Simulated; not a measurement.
How the band gap of cubic perovskite CsSnBr₃ moves with the method

No measured value is used here.

```
level (code)           value (eV)  cell (Å³/atom)
---------------------  ----------  --------------
LDA                 0.00           36.36
PBE                 0.65           41.00
PBE-D4              0.45           39.40
Hartree–Fock        5.26           38.92
G0W0@PBEsol         1.10           38.92
```

Computed values are for a static lattice. Levels without +SOC have no spin–orbit coupling; where heavier elements are present it shifts gaps, mostly down, and can invert bands. A gap of zero means that the bands touch or overlap; how far they overlap is not shown.  LDA, PBE, PBE-D4: the relaxation could not lower the start's symmetry, so the cell can be a saddle point above a distorted one. PBE-D4: the gap is read on the k mesh or supercell of the run alone and can be too large; an interatomic distance also lies near a switch of the dispersion term, which can move the cell. G0W0@PBEsol: filled d or f shells below the valence bands can shift G0W0 gaps through exchange with them, which wasn't tested here. Values are at the level's own relaxed cell; Hartree–Fock at a fixed cell, not relaxed at this level and not confirmed as the measured one; G0W0@PBEsol at a fixed cell, not relaxed at this level and not confirmed as the measured one. Cutoffs and k meshes differ between the levels. The program's density-functional and Hartree–Fock values are scalar-relativistic unless marked +SOC, with PAW data made under PBE.

The program is a code for electronic structure.
